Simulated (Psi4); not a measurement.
# C2HClF2 (SMILES FC(F)=CCl): wB97X-V/6-31G(d) (spherical functions)

Aim: the energy change on altering one bond length of C2HClF2 at wB97X-V/6-31G* (spherical functions), from 2 runs. 

The results are computed with Psi4 1.11.

2 further runs of the same task are left out: 2 set aside as unsound or not needed.

## (1) The structure to begin with

C2HClF2: 6 atoms, total charge 0, spin state singlet. As SMILES, `FC(F)=CCl`. Geometry: relaxed at PBE0-D4/def2-TZVP.

Bond lengths: F1–C2 1.312 Å, C2–F3 1.305 Å, C2–C4 1.321 Å, C4–Cl5 1.706 Å, C4–H6 1.079 Å. Angles: F1–C2–F3 111.1°, F1–C2–C4 123.1°, F3–C2–C4 125.8°, C2–C4–Cl5 122.3°, C2–C4–H6 120.1°, Cl5–C4–H6 117.5°.

## (2) The energy at wB97X-V/6-31G(d) (spherical functions)

The input, input.in:

```
memory 1600 MB

molecule molecule1 {
  0 1
  F      0.901010    -0.810380     1.342040
  C      0.267650    -0.562200     0.220370
  F      0.192510    -1.632620    -0.522730
  C     -0.218360     0.626770    -0.086550
  Cl    -1.039010     0.926430    -1.552100
  H     -0.103800     1.452000     0.598970
  symmetry c1
  no_reorient
  no_com
}

set basis 6-31G*
set reference rks
set puream true
set e_convergence 1e-09
set d_convergence 1e-08
set scf_type pk
set dft_radial_points 99
set dft_spherical_points 590

e, wfn = energy('wb97x-v', return_wfn=True)
```

Command:

```bash
$ psi4 -i input.in -o input.out -n 1
```

input.out:

```text
[...]
  Running in c1 symmetry.
[...]
  Nuclear repulsion =  213.574873883427898
[...]
  Multiplicity = 1
[...]
  Nalpha       = 24
  Nbeta        = 24
[...]
    Number of basis functions: 76
[...]
   @RKS iter   1:  -736.40855822509513   -2.23763e-01   5.00879e-03 DIIS/ADIIS
[...]
   @RKS iter  12:  -736.47149936188293   -1.93268e-12   5.92629e-09 DIIS
[...]
    Orbital Energies [Eh]
    ---------------------
    Doubly Occupied:
       1A   -101.530371     2A    -24.827488     3A    -24.825863
       4A    -10.470021     5A    -10.344745     6A     -9.573622
       7A     -7.330361     8A     -7.319135     9A     -7.319007
      10A     -1.437938    11A     -1.374094    12A     -1.026054
      13A     -0.895247    14A     -0.765392    15A     -0.708862
      16A     -0.657652    17A     -0.657121    18A     -0.574800
      19A     -0.568813    20A     -0.555559    21A     -0.536488
      22A     -0.481386    23A     -0.428902    24A     -0.349400
[...]
  @RKS Final Energy:  -736.47149936188293
   => Energetics <=
    Nuclear Repulsion Energy =            213.5748738834278981
    One-Electron Energy =               -1441.0026511891960581
    Two-Electron Energy =                 535.0600098481000941
    DFT Exchange-Correlation Energy =     -44.3000830247594308
    Empirical Dispersion Energy =           0.0000000000000000
    VV10 Nonlocal Energy =                  0.1963511205444883
    Total Energy =                       -736.4714993618829340
[...]
 Multipole Moments:
 ------------------------------------------------------------------------------------
     Multipole            Electronic (a.u.)      Nuclear  (a.u.)        Total (a.u.)
 ------------------------------------------------------------------------------------
 L = 1.  Multiply by 2.5417464519 to convert [e a0] to [Debye]
 Dipole X            :         14.5608773          -14.4177600            0.1431174
 Dipole Y            :          8.4699829           -8.3115257            0.1584572
 Dipole Z            :         33.6505882          -33.2781149            0.3724733
 Magnitude           :                                                    0.4293340
[...]
```

Wall time 68 s (1 thread of Intel Xeon Platinum 8375C at 2.90GHz (Ice Lake), shared host); peak memory 0.93 GiB.

## (3) The distorted shape at the same level

The input, input.inp:

```
memory 1600 MB

molecule {
  0 1
  F
  C 1 1.311824
  F 2 1.305237 1 111.06578
  C 2 1.5187 3 125.79168 1 179.99935
  Cl 4 1.706194 2 122.32738 3 1e-05
  H 4 1.078919 2 120.12415 3 179.9992
  symmetry c1
  no_reorient
  no_com
}

set {
  basis 6-31G*
  reference rks
  puream true
  e_convergence 1e-09
  d_convergence 1e-08
  scf_type pk
  dft_radial_points 99
  dft_spherical_points 590
}

e_tot, wfn = energy('wb97x-v', return_wfn=True)
```

Command:

```bash
$ psi4 input.inp input.out -n 1
```

input.out:

```text
[...]
  Running in c1 symmetry.
[...]
  Nuclear repulsion =  206.006435204996905
[...]
  Multiplicity = 1
[...]
  Nalpha       = 24
  Nbeta        = 24
[...]
    Number of basis functions: 76
[...]
   @RKS iter   1:  -736.35963682702118   -4.45713e-01   5.43444e-03 ADIIS/DIIS
[...]
   @RKS iter  13:  -736.43983350097210   -2.27374e-12   3.21033e-09 DIIS
[...]
    Orbital Energies [Eh]
    ---------------------
    Doubly Occupied:
       1A   -101.530883     2A    -24.838474     3A    -24.836298
       4A    -10.495969     5A    -10.365852     6A     -9.573829
       7A     -7.330489     8A     -7.319391     9A     -7.319332
      10A     -1.445286    11A     -1.381804    12A     -1.014942
      13A     -0.860730    14A     -0.768411    15A     -0.709248
      16A     -0.660850    17A     -0.658974    18A     -0.575991
      19A     -0.572917    20A     -0.552380    21A     -0.542064
      22A     -0.475915    23A     -0.426921    24A     -0.324109
[...]
  @RKS Final Energy:  -736.43983350097210
   => Energetics <=
    Nuclear Repulsion Energy =            206.0064352049969045
    One-Electron Energy =               -1425.8175488615088398
    Two-Electron Energy =                 527.3791858685216312
    DFT Exchange-Correlation Energy =     -44.2045906829835928
    Empirical Dispersion Energy =           0.0000000000000000
    VV10 Nonlocal Energy =                  0.1966849700017623
    Total Energy =                       -736.4398335009720995
[...]
 Multipole Moments:
 ------------------------------------------------------------------------------------
     Multipole            Electronic (a.u.)      Nuclear  (a.u.)        Total (a.u.)
 ------------------------------------------------------------------------------------
 L = 1.  Multiply by 2.5417464519 to convert [e a0] to [Debye]
 Dipole X            :          0.0000058            0.0000050            0.0000108
 Dipole Y            :         -2.6867558            2.8256462            0.1388905
 Dipole Z            :         -0.7787870            0.3760818           -0.4027052
 Magnitude           :                                                    0.4259836
[...]
```

Run time: 72 s. Hardware: 1 thread of Intel Xeon Platinum 8375C at 2.90GHz (Ice Lake), shared host; peak memory 0.92 GiB.

## (4) Summary of results

At wB97X-V/6-31G* (spherical functions):

```
                                                         quantity          value
                                        first shape: total energy  -736.47150 Eh
                                       first shape: dipole moment         1.09 D
                                         first shape: HOMO energy       -9.51 eV
                                         first shape: LUMO energy        2.98 eV
                                       first shape: HOMO–LUMO gap       12.49 eV
                                    distorted shape: total energy  -736.43983 Eh
                                   distorted shape: dipole moment         1.08 D
                                     distorted shape: HOMO energy       -8.82 eV
                                     distorted shape: LUMO energy        1.84 eV
                                   distorted shape: HOMO–LUMO gap       10.66 eV
energy change with the C2–C4 bond stretched from 1.321 to 1.519 Å       0.862 eV
```

In words: With the C2–C4 bond stretched from 1.321 to 1.519 Å the energy rises by 0.86 eV (19.9 kcal/mol). The first shape isn't relaxed at this level, so the change isn't measured from a minimum.
